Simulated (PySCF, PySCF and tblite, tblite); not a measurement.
# C4H9NO: conformers and averaged spectra

Which conformers does C4H9NO (`CCCC(N)=O`) populate, and what do their averaged NMR parameters look like?

Computed with tblite 0.8.0 (tight binding) and PySCF 2.14.0 (DFT, with response routines of our own); each step states its level. Atoms count from 0 throughout.

## 1. The starting structure

15 atoms, charge 0, multiplicity 1; geometry from: MMFF94s geometry.

Bonds of the start (Å): C0–C1 1.53, C0–H6 1.10, C0–H7 1.09, C0–H8 1.09, C1–C2 1.51, C1–H10 1.09, C1–H9 1.11, C2–C3 1.53, C2–H11 1.10, C2–H12 1.10, C3–N4 1.37, C3–O5 1.21, N4–H13 1.00, N4–H14 1.02.

## 2. GFN2-xTB relaxation, conformer 1

Job settings and geometry (Å):

```
{"job": {"xc": "GFN2-xTB", "basis": "xTB", "kind": "relax"}, "charge": 0, "multiplicity": 1}
C      1.756300     0.490000     0.883600
C      1.090300    -0.727100     0.248400
C     -0.420100    -0.665700     0.291200
C     -1.010500     0.330700    -0.714300
N     -2.350200     0.537300    -0.551000
O     -0.383400     0.881700    -1.595500
H      1.432000     0.618700     1.921600
H      2.843300     0.390500     0.877400
H      1.499300     1.403500     0.340300
H      1.413600    -1.619800     0.820400
H      1.452700    -0.853000    -0.771700
H     -0.785400    -0.412400     1.296300
H     -0.841200    -1.647400     0.044600
H     -2.903800     0.089800     0.150200
H     -2.797400     1.191200    -1.197700
```

Started as:

```console
$ OMP_NUM_THREADS=1 python ens_run.py task.json out
```

One launch serves the whole session.

What it wrote:

```text
step      E/eV     max force
  0    -548.19680    0.993
  1    -548.21905    0.429
  2    -548.22315    0.244
  3    -548.22500    0.202
  4    -548.22669    0.098
  5    -548.22816    0.115
  6    -548.22935    0.089
  7    -548.23014    0.079
  8    -548.23084    0.073
  9    -548.23144    0.070
 10    -548.23204    0.059
 11    -548.23260    0.050
 12    -548.23302    0.042
 13    -548.23328    0.036
 14    -548.23328    0.036
 15    -548.23337    0.029
 16    -548.23355    0.039
 17    -548.23360    0.045
 18    -548.23368    0.031
 19    -548.23381    0.023
 20    -548.23389    0.025
 21    -548.23403    0.035
 22    -548.23413    0.039
 23    -548.23421    0.038
 24    -548.23429    0.032
 25    -548.23438    0.027
 26    -548.23447    0.028
 27    -548.23454    0.022
 28    -548.23460    0.020
 29    -548.23464    0.018
 30    -548.23468    0.019
 31    -548.23472    0.016
 32    -548.23476    0.015
 33    -548.23479    0.018
 34    -548.23482    0.018
 35    -548.23485    0.017
 36    -548.23489    0.016
 37    -548.23491    0.013
 38    -548.23494    0.015
 39    -548.23497    0.018
 40    -548.23501    0.023
 41    -548.23505    0.023
 42    -548.23511    0.021
 43    -548.23515    0.020
 44    -548.23520    0.018
 45    -548.23524    0.016
 46    -548.23528    0.013
 47    -548.23531    0.012
 48    -548.23533    0.015
 49    -548.23536    0.017
 50    -548.23541    0.021
 51    -548.23547    0.020
 52    -548.23551    0.015
 53    -548.23554    0.013
 54    -548.23556    0.012
 55    -548.23557    0.010
 56    -548.23559    0.011
 57    -548.23561    0.014
 58    -548.23564    0.017
 59    -548.23568    0.021
 60    -548.23574    0.023
 61    -548.23579    0.018
 62    -548.23584    0.018
 63    -548.23588    0.016
 64    -548.23594    0.022
 65    -548.23601    0.026
 66    -548.23608    0.022
 67    -548.23615    0.022
 68    -548.23623    0.021
 69    -548.23632    0.025
 70    -548.23641    0.024
 71    -548.23649    0.024
 72    -548.23657    0.022
 73    -548.23667    0.027
 74    -548.23682    0.040
 75    -548.23700    0.049
 76    -548.23714    0.070
 77    -548.23736    0.031
 78    -548.23747    0.023
 79    -548.23753    0.022
 80    -548.23759    0.021
 81    -548.23763    0.019
 82    -548.23767    0.016
 83    -548.23771    0.015
 84    -548.23774    0.011
 85    -548.23775    0.023
 86    -548.23777    0.012
 87    -548.23779    0.015
 88    -548.23783    0.015
 89    -548.23786    0.011
 90    -548.23787    0.011
 91    -548.23788    0.011
 92    -548.23789    0.008
 93    -548.23790    0.013
 94    -548.23790    0.006
 95    -548.23791    0.004
 96    -548.23791    0.005
 97    -548.23791    0.005
 98    -548.23792    0.005
 99    -548.23792    0.006
100    -548.23793    0.006
101    -548.23794    0.007
102    -548.23795    0.008
103    -548.23796    0.009
104    -548.23797    0.009
105    -548.23799    0.010
106    -548.23800    0.021
107    -548.23801    0.011
108    -548.23803    0.008
109    -548.23805    0.018
110    -548.23806    0.009
111    -548.23807    0.006
112    -548.23808    0.006
113    -548.23808    0.004
114    -548.23809    0.006
115    -548.23809    0.006
116    -548.23809    0.003
```

Gain 0.041 eV; displacement 0.27 Å root mean square.

GFN2-xTB relaxation, conformer 2:

Job settings and geometry (Å):

```
{"job": {"xc": "GFN2-xTB", "basis": "xTB", "kind": "relax"}, "charge": 0, "multiplicity": 1}
C     -2.130900    -0.000300     0.338200
C     -0.718600    -0.497800     0.182700
C      0.174800     0.506800    -0.530100
C      1.565200    -0.017400    -0.723200
N      2.354200     0.023100     0.402200
O      1.976800    -0.487600    -1.772800
H     -2.751700    -0.735500     0.857800
H     -2.162300     0.938300     0.918400
H     -2.587700     0.185300    -0.638700
H     -0.723000    -1.453000    -0.352000
H     -0.305900    -0.718800     1.184400
H      0.209600     1.448200     0.028800
H     -0.249000     0.741800    -1.513700
H      3.304000    -0.329400     0.313300
H      2.040000     0.404100     1.282700
```

What it wrote:

```text
step      E/eV     max force
  0    -548.19630    1.127
  1    -548.22637    0.999
  2    -548.23391    0.441
  3    -548.23720    0.182
  4    -548.23885    0.101
  5    -548.24003    0.122
  6    -548.24059    0.088
  7    -548.24104    0.055
  8    -548.24136    0.052
  9    -548.24153    0.038
 10    -548.24153    0.038
 11    -548.24159    0.031
 12    -548.24170    0.027
 13    -548.24177    0.035
 14    -548.24186    0.026
 15    -548.24192    0.019
 16    -548.24199    0.024
 17    -548.24207    0.028
 18    -548.24214    0.025
 19    -548.24219    0.019
 20    -548.24223    0.016
 21    -548.24226    0.016
 22    -548.24229    0.018
 23    -548.24232    0.015
 24    -548.24234    0.011
 25    -548.24236    0.009
 26    -548.24237    0.010
 27    -548.24239    0.009
 28    -548.24241    0.012
 29    -548.24243    0.012
 30    -548.24244    0.010
 31    -548.24245    0.011
 32    -548.24246    0.010
 33    -548.24248    0.013
 34    -548.24249    0.013
 35    -548.24251    0.011
 36    -548.24252    0.010
 37    -548.24254    0.009
 38    -548.24255    0.009
 39    -548.24256    0.007
 40    -548.24257    0.006
 41    -548.24257    0.007
 42    -548.24258    0.006
 43    -548.24258    0.007
 44    -548.24259    0.008
 45    -548.24259    0.007
 46    -548.24260    0.006
 47    -548.24260    0.008
 48    -548.24261    0.007
 49    -548.24261    0.007
 50    -548.24262    0.007
 51    -548.24263    0.009
 52    -548.24265    0.009
 53    -548.24266    0.009
 54    -548.24267    0.010
 55    -548.24268    0.010
 56    -548.24270    0.013
 57    -548.24272    0.012
 58    -548.24274    0.012
 59    -548.24275    0.011
 60    -548.24276    0.007
 61    -548.24277    0.007
 62    -548.24278    0.007
 63    -548.24279    0.008
 64    -548.24280    0.008
 65    -548.24281    0.007
 66    -548.24281    0.005
 67    -548.24281    0.005
 68    -548.24281    0.005
 69    -548.24282    0.004
 70    -548.24282    0.005
 71    -548.24282    0.005
 72    -548.24282    0.004
 73    -548.24282    0.004
```

The energy fell by 0.047 eV, and the atoms moved 0.04 Å (root mean square).

GFN2-xTB relaxation, conformer 3:

Job settings and geometry (Å):

```
{"job": {"xc": "GFN2-xTB", "basis": "xTB", "kind": "relax"}, "charge": 0, "multiplicity": 1}
C     -2.198100    -0.120000     0.493900
C     -1.028700    -0.124400    -0.469400
C      0.305400     0.050000     0.286000
C      1.485300     0.051900    -0.661300
N      2.686600     0.203400    -0.019200
O      1.418400    -0.092700    -1.870300
H     -2.127200    -0.923900     1.223400
H     -2.257800     0.837000     1.040900
H     -3.136700    -0.252700    -0.057500
H     -1.153500     0.667800    -1.196900
H     -1.017200    -1.077800    -1.014100
H      0.427200    -0.754000     1.017200
H      0.289900     1.007800     0.835300
H      3.524400     0.206600    -0.604100
H      2.777600     0.329200     0.974200
```

What it wrote:

```text
step      E/eV     max force
  0    -548.20412    0.993
  1    -548.22807    0.900
  2    -548.23505    0.325
  3    -548.23762    0.197
  4    -548.23867    0.079
  5    -548.23923    0.089
  6    -548.23973    0.080
  7    -548.24023    0.050
  8    -548.24053    0.042
  9    -548.24069    0.035
 10    -548.24069    0.035
 11    -548.24075    0.031
 12    -548.24090    0.053
 13    -548.24094    0.042
 14    -548.24099    0.037
 15    -548.24107    0.016
 16    -548.24110    0.020
 17    -548.24114    0.014
 18    -548.24116    0.013
 19    -548.24118    0.007
 20    -548.24118    0.008
 21    -548.24119    0.007
 22    -548.24119    0.004
 23    -548.24120    0.003
```

The energy fell by 0.037 eV, and the atoms moved 0.02 Å (root mean square).

## 3. GFN2-xTB relaxation, conformer 4

Job settings and geometry (Å):

```
{"job": {"xc": "GFN2-xTB", "basis": "xTB", "kind": "relax"}, "charge": 0, "multiplicity": 1}
C      0.961300     1.668600     0.046800
C      0.144300     0.738200    -0.851700
C     -0.869400    -0.082700    -0.055800
C     -0.236800    -1.088100     0.848000
N      0.310600    -2.178600     0.242000
O     -0.201400    -0.977500     2.072600
H      0.295200     2.361200     0.585900
H      1.554200     1.120200     0.782800
H      1.644800     2.266300    -0.558000
H      0.833100     0.070400    -1.375400
H     -0.378500     1.329900    -1.598000
H     -1.533900    -0.618800    -0.757600
H     -1.526200     0.578100     0.549200
H      0.298700    -2.309100    -0.769000
H      0.749400    -2.870300     0.816300
```

What it wrote:

```text
step      E/eV     max force
  0    -548.18375    1.801
  1    -548.20693    1.882
  2    -548.22904    0.319
  3    -548.23136    0.162
  4    -548.23308    0.109
  5    -548.23487    0.124
  6    -548.23546    0.082
  7    -548.23625    0.056
  8    -548.23679    0.073
  9    -548.23734    0.061
 10    -548.23781    0.048
 11    -548.23828    0.053
 12    -548.23869    0.057
 13    -548.23907    0.057
 14    -548.23942    0.045
 15    -548.23976    0.041
 16    -548.24004    0.042
 17    -548.24023    0.044
 18    -548.24040    0.037
 19    -548.24040    0.037
 20    -548.24049    0.033
 21    -548.24071    0.032
 22    -548.24077    0.037
 23    -548.24092    0.039
 24    -548.24110    0.052
 25    -548.24119    0.031
 26    -548.24133    0.035
 27    -548.24149    0.057
 28    -548.24164    0.045
 29    -548.24174    0.025
 30    -548.24183    0.028
 31    -548.24194    0.046
 32    -548.24205    0.049
 33    -548.24215    0.031
 34    -548.24225    0.035
 35    -548.24238    0.038
 36    -548.24255    0.054
 37    -548.24270    0.040
 38    -548.24279    0.024
 39    -548.24284    0.021
 40    -548.24288    0.032
 41    -548.24293    0.029
 42    -548.24296    0.012
 43    -548.24299    0.013
 44    -548.24301    0.017
 45    -548.24302    0.018
 46    -548.24303    0.009
 47    -548.24304    0.007
 48    -548.24305    0.012
 49    -548.24307    0.018
 50    -548.24308    0.017
 51    -548.24309    0.008
 52    -548.24310    0.005
 53    -548.24310    0.010
 54    -548.24311    0.013
 55    -548.24312    0.011
 56    -548.24312    0.007
 57    -548.24313    0.006
 58    -548.24313    0.006
 59    -548.24313    0.006
 60    -548.24314    0.009
 61    -548.24314    0.010
 62    -548.24314    0.010
 63    -548.24315    0.006
 64    -548.24315    0.004
```

Relaxing gained 0.059 eV and moved the atoms by 0.06 Å on average (rms).

## 4. Shieldings, conformer 1: PBE0/pcSseg-1 in chloroform

Job settings and geometry (Å):

```
{"job": {"xc": "PBE0", "basis": "pcSseg-1", "solvent": "chloroform", "kind": "nmr", "pop": true}, "charge": 0, "multiplicity": 1}
C      1.590248     0.551258     0.900696
C      1.110443    -0.745000     0.259969
C     -0.415731    -0.814397     0.213431
C     -0.980513     0.182227    -0.785799
N     -2.165098     0.731132    -0.418748
O     -0.445991     0.463855    -1.833124
H      1.218419     0.639252     1.920338
H      2.676658     0.582604     0.928177
H      1.237398     1.404917     0.327039
H      1.495183    -1.598809     0.821631
H      1.487692    -0.804589    -0.761853
H     -0.835842    -0.636010     1.204856
H     -0.727023    -1.808770    -0.117848
H     -2.633331     0.488513     0.435052
H     -2.616926     1.371806    -1.050123
```

What it wrote:

```text
coarse grid: 12072 points
cycle   1  E = -287.3081627117  dE =  7.525e-01  |g| = 8.289e-01  |ddm| = 3.262e+00
cycle   2  E = -287.0135175225  dE =  2.946e-01  |g| = 1.495e+00  |ddm| = 1.971e+00
cycle   3  E = -287.4369893941  dE = -4.235e-01  |g| = 1.927e-01  |ddm| = 1.444e+00
cycle   4  E = -287.4445514523  dE = -7.562e-03  |g| = 5.155e-02  |ddm| = 1.581e-01
cycle   5  E = -287.4450573007  dE = -5.058e-04  |g| = 1.381e-02  |ddm| = 3.590e-02
cycle   6  E = -287.4450982894  dE = -4.099e-05  |g| = 3.759e-03  |ddm| = 1.192e-02
cycle   7  E = -287.4451011714  dE = -2.882e-06  |g| = 7.702e-04  |ddm| = 2.878e-03
final grid: 115384 points
cycle   8  E = -287.4887468227  dE = -2.421e-05  |g| = 1.234e-02  |ddm| = 2.512e-02
cycle   9  E = -287.4886932346  dE =  5.359e-05  |g| = 2.097e-02  |ddm| = 2.281e-02
cycle  10  E = -287.4887775086  dE = -8.427e-05  |g| = 2.355e-03  |ddm| = 1.526e-02
cycle  11  E = -287.4887786772  dE = -1.169e-06  |g| = 1.273e-04  |ddm| = 1.775e-03
cycle  12  E = -287.4887786802  dE = -3.060e-09  |g| = 7.116e-05  |ddm| = 1.822e-04
cycle  13  E = -287.4887786813  dE = -1.053e-09  |g| = 1.984e-05  |ddm| = 6.790e-05
cycle  14  E = -287.4887786814  dE = -7.822e-11  |g| = 4.907e-06  |ddm| = 1.600e-05
converged SCF energy = -287.4887786814

GIAO shielding tensors (ppm)
atom      isotropic    diamagn.    paramagn.     s11        s22        s33       span
  0 C      171.718     248.242     -76.524    157.283    169.785    188.085     30.801
  1 C      165.593     247.228     -81.634    160.541    163.532    172.707     12.166
  2 C      147.793     252.303    -104.509    133.110    143.911    166.359     33.249
  3 C       10.540     246.586    -236.046    -73.263      6.705     98.178    171.441
  4 N      142.206     322.793    -180.587     38.279    145.318    243.022    204.743
  5 O      -38.183     404.312    -442.496   -306.945   -166.301    358.696    665.641
  6 H       31.066      30.412       0.654     27.065     28.964     37.170     10.106
  7 H       30.615      28.786       1.829     25.954     27.682     38.208     12.255
  8 H       30.755      31.184      -0.428     26.244     30.759     35.263      9.020
  9 H       30.286      30.266       0.020     25.236     28.596     37.027     11.792
 10 H       29.690      31.280      -1.589     25.842     27.991     35.238      9.396
 11 H       29.869      33.417      -3.548     26.082     30.132     33.392      7.310
 12 H       29.214      30.336      -1.123     24.984     27.840     34.817      9.833
 13 H       26.226      32.000      -5.774     21.843     25.070     31.764      9.921
 14 H       26.733      29.818      -3.085     22.032     22.856     35.311     13.279
```

Run time: 13 s. Hardware: 1 thread of Arm Neoverse V2, shared host; peak memory 0.83 GiB.

This run: HOMO -7.45 eV, LUMO 0.89 eV; dipole 4.48 D.

## 5. Shieldings, conformer 2: PBE0/pcSseg-1 in chloroform

Job settings and geometry (Å):

```
{"job": {"xc": "PBE0", "basis": "pcSseg-1", "solvent": "chloroform", "kind": "nmr", "pop": false}, "charge": 0, "multiplicity": 1}
C     -2.134085     0.005353     0.355424
C     -0.712890    -0.513091     0.174787
C      0.171882     0.514825    -0.538283
C      1.573587    -0.036335    -0.719657
N      2.347009     0.050340     0.390171
O      1.976464    -0.532946    -1.745796
H     -2.747464    -0.735397     0.862826
H     -2.137351     0.918185     0.947829
H     -2.585156     0.222253    -0.609864
H     -0.729946    -1.432070    -0.413913
H     -0.285267    -0.751974     1.151753
H      0.205811     1.441733     0.037548
H     -0.241864     0.726419    -1.524494
H      3.280337    -0.324690     0.363744
H      2.014518     0.455385     1.246012
```

What it wrote:

```text
coarse grid: 12072 points
cycle   1  E = -287.3073173829  dE =  7.490e-01  |g| = 8.287e-01  |ddm| = 3.261e+00
cycle   2  E = -287.0194388579  dE =  2.879e-01  |g| = 1.487e+00  |ddm| = 1.921e+00
cycle   3  E = -287.4357071987  dE = -4.163e-01  |g| = 1.891e-01  |ddm| = 1.388e+00
cycle   4  E = -287.4430287552  dE = -7.322e-03  |g| = 5.147e-02  |ddm| = 1.563e-01
cycle   5  E = -287.4435262494  dE = -4.975e-04  |g| = 1.499e-02  |ddm| = 3.698e-02
cycle   6  E = -287.4435757765  dE = -4.953e-05  |g| = 3.263e-03  |ddm| = 1.242e-02
cycle   7  E = -287.4435778287  dE = -2.052e-06  |g| = 8.876e-04  |ddm| = 2.531e-03
final grid: 115384 points
cycle   8  E = -287.4875856637  dE = -2.239e-05  |g| = 1.310e-02  |ddm| = 2.497e-02
cycle   9  E = -287.4875221750  dE =  6.349e-05  |g| = 2.260e-02  |ddm| = 2.444e-02
cycle  10  E = -287.4876200096  dE = -9.783e-05  |g| = 2.340e-03  |ddm| = 1.630e-02
cycle  11  E = -287.4876211729  dE = -1.163e-06  |g| = 1.503e-04  |ddm| = 1.755e-03
cycle  12  E = -287.4876211771  dE = -4.196e-09  |g| = 8.566e-05  |ddm| = 2.166e-04
cycle  13  E = -287.4876211788  dE = -1.650e-09  |g| = 1.468e-05  |ddm| = 7.476e-05
cycle  14  E = -287.4876211788  dE = -4.593e-11  |g| = 3.358e-06  |ddm| = 1.308e-05
converged SCF energy = -287.4876211788

GIAO shielding tensors (ppm)
atom      isotropic    diamagn.    paramagn.     s11        s22        s33       span
  0 C      169.714     246.402     -76.687    159.017    162.251    187.875     28.858
  1 C      159.355     248.182     -88.827    146.961    161.148    169.958     22.997
  2 C      142.818     251.334    -108.516    122.480    135.311    170.664     48.185
  3 C        9.349     246.562    -237.213    -74.744      3.918     98.873    173.617
  4 N      148.476     323.420    -174.945     49.895    155.635    239.897    190.001
  5 O      -54.136     400.467    -454.603   -315.319   -161.176    314.086    629.404
  6 H       30.344      28.415       1.929     25.914     27.482     37.638     11.724
  7 H       30.762      29.823       0.939     26.664     29.055     36.568      9.905
  8 H       30.708      29.409       1.299     26.490     28.901     36.732     10.242
  9 H       29.909      31.740      -1.831     25.379     29.771     34.575      9.196
 10 H       30.097      32.485      -2.388     25.150     30.331     34.809      9.659
 11 H       29.521      32.681      -3.160     26.480     29.744     32.338      5.858
 12 H       29.856      32.057      -2.201     26.338     29.532     33.698      7.360
 13 H       26.885      29.580      -2.695     22.260     23.273     35.122     12.861
 14 H       26.378      33.119      -6.741     21.706     26.094     31.334      9.628
```

It took 11 s on 1 thread of Arm Neoverse V2, shared host; peak memory 0.85 GiB.

Key values: HOMO -7.35 eV, LUMO 0.90 eV; dipole 4.72 D.

## 6. Shieldings, conformer 3: PBE0/pcSseg-1 in chloroform

Job settings and geometry (Å):

```
{"job": {"xc": "PBE0", "basis": "pcSseg-1", "solvent": "chloroform", "kind": "nmr", "pop": false}, "charge": 0, "multiplicity": 1}
C     -2.209099    -0.117194     0.495423
C     -1.022254    -0.127891    -0.458139
C      0.298006     0.053360     0.284641
C      1.485309     0.044131    -0.663376
N      2.678635     0.204454    -0.036457
O      1.405315    -0.091684    -1.861218
H     -2.124499    -0.922239     1.222827
H     -2.260128     0.826742     1.034618
H     -3.138477    -0.248049    -0.052800
H     -1.126372     0.671598    -1.192983
H     -0.992221    -1.070453    -1.006527
H      0.431999    -0.749922     1.014025
H      0.296387     1.002054     0.827946
H      3.520493     0.211440    -0.587475
H      2.752494     0.321642     0.957582
```

What it wrote:

```text
coarse grid: 12072 points
cycle   1  E = -287.3075337155  dE =  7.524e-01  |g| = 8.289e-01  |ddm| = 3.285e+00
cycle   2  E = -287.0153687126  dE =  2.922e-01  |g| = 1.492e+00  |ddm| = 2.031e+00
cycle   3  E = -287.4366791764  dE = -4.213e-01  |g| = 1.903e-01  |ddm| = 1.491e+00
cycle   4  E = -287.4440438286  dE = -7.365e-03  |g| = 5.116e-02  |ddm| = 1.552e-01
cycle   5  E = -287.4445284414  dE = -4.846e-04  |g| = 1.502e-02  |ddm| = 3.564e-02
cycle   6  E = -287.4445782163  dE = -4.977e-05  |g| = 3.261e-03  |ddm| = 1.251e-02
cycle   7  E = -287.4445803023  dE = -2.086e-06  |g| = 8.539e-04  |ddm| = 2.513e-03
final grid: 115384 points
cycle   8  E = -287.4886354720  dE = -2.178e-05  |g| = 1.262e-02  |ddm| = 2.495e-02
cycle   9  E = -287.4885792552  dE =  5.622e-05  |g| = 2.149e-02  |ddm| = 2.418e-02
cycle  10  E = -287.4886672828  dE = -8.803e-05  |g| = 2.370e-03  |ddm| = 1.611e-02
cycle  11  E = -287.4886684774  dE = -1.195e-06  |g| = 1.237e-04  |ddm| = 1.794e-03
cycle  12  E = -287.4886684800  dE = -2.571e-09  |g| = 8.286e-05  |ddm| = 2.078e-04
cycle  13  E = -287.4886684815  dE = -1.546e-09  |g| = 1.193e-05  |ddm| = 7.270e-05
cycle  14  E = -287.4886684816  dE = -2.990e-11  |g| = 2.448e-06  |ddm| = 1.199e-05
converged SCF energy = -287.4886684816

GIAO shielding tensors (ppm)
atom      isotropic    diamagn.    paramagn.     s11        s22        s33       span
  0 C      171.808     246.333     -74.525    162.513    164.858    188.054     25.542
  1 C      165.646     246.678     -81.032    158.141    166.386    172.411     14.270
  2 C      147.911     254.152    -106.241    122.983    139.398    181.352     58.369
  3 C       10.652     246.124    -235.472    -72.662      7.858     96.759    169.421
  4 N      148.396     322.122    -173.726     44.940    152.692    247.556    202.617
  5 O      -49.439     403.523    -452.962   -337.264   -156.364    345.310    682.574
  6 H       30.866      29.718       1.148     26.711     28.941     36.946     10.235
  7 H       30.866      29.718       1.147     26.711     28.939     36.947     10.236
  8 H       30.414      28.058       2.356     25.659     27.837     37.744     12.085
  9 H       30.175      31.706      -1.530     25.135     29.961     35.431     10.296
 10 H       30.175      31.706      -1.531     25.131     29.960     35.432     10.301
 11 H       29.519      33.170      -3.651     25.262     30.147     33.150      7.888
 12 H       29.524      33.181      -3.657     25.263     30.155     33.154      7.891
 13 H       26.759      28.851      -2.092     21.965     22.869     35.442     13.477
 14 H       26.345      31.940      -5.595     21.801     25.607     31.626      9.826
```

Run time: 11 s. Hardware: 1 thread of Arm Neoverse V2, shared host; peak memory 0.82 GiB.

In short: HOMO -7.46 eV, LUMO 0.95 eV; dipole 4.52 D.

(Continued in part 2 of 3.)
